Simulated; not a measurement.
## Calibrating B2PLYP/def2-TZVPP on S-containing molecules

The atomisation enthalpy at 298 K in kJ/mol of 7 S-containing molecules: x at B2PLYP/def2-TZVPP, y from tabulated heats of molecules and atoms (CRC Handbook of Chemistry and Physics). Shapes, held fixed at every level: PBE0-D4/def2-TZVP. Flexible molecules stand in one conformer, not always the lowest. Computed values hold a harmonic thermal term (PBE0-D4/def2-TZVP) and the atoms' spin-orbit lowering. Programs: an electronic-structure code.

| molecule | x (kJ/mol) | y (kJ/mol) |
| --- | --- | --- |
| C2H5NS (thioacetamide) | 3229 | 3262 |
| C3H6S2 (1,3-dithiolane) | 3918 | ? |
| C4H6S (2,3-dihydrothiophene) | 4316 | 4362 |
| C4H10S (1-butanethiol) | 5349 | 5412 |
| C4H10OS (diethyl sulfoxide) | 5692 | 5779 |
| C5H10S (cyclopentanethiol) | 6009 | 6089 |
| C5H10S (thiane) | 6024 | 6105 |

Q: Fit y = c + s·x to the known rows and predict y for C3H6S2.

A: 
1. Means of the 6 rows: x = 5103.17, y = 5168.2.
2. Σ(Δx)² = 6207759, Σ(Δx·Δy) = 6323472, so the slope is 6323472/6207759 = 1.0186.
3. Intercept: 5168.2 − (1.0186) × 5103.17 = -29.9. The largest residual of the fit is 11.
4. C3H6S2: -29.9 + 1.0186 × 3918 = 3961 kJ/mol.

The tabulated heats give 4003 kJ/mol, so the prediction is off by -42 kJ/mol, more than the largest residual. Uncorrected, B2PLYP/def2-TZVPP misses C3H6S2 by -85 kJ/mol, and the other rows by 65 on average. The line removes about 50 % of this miss. Left out in turn, the other rows are missed by 7 kJ/mol on average, so the withheld one doesn't follow the line.

Timing: 14 timed runs behind this (inputs of 9 to 16 atoms) needed 5.5 s to 4.7 min of wall time each (median 59 s), on 2 to 4 threads of various AMD EPYC and Arm Neoverse processors (where recorded), plus one NVIDIA H100 GPU for 6 of the runs. Launch command of the longest: `dft run in.yaml --threads 4 --pin off --events-out ev --progress --plain --max-ram 10444MiB`. Some hosts and some GPUs were shared, and the program was a development build.
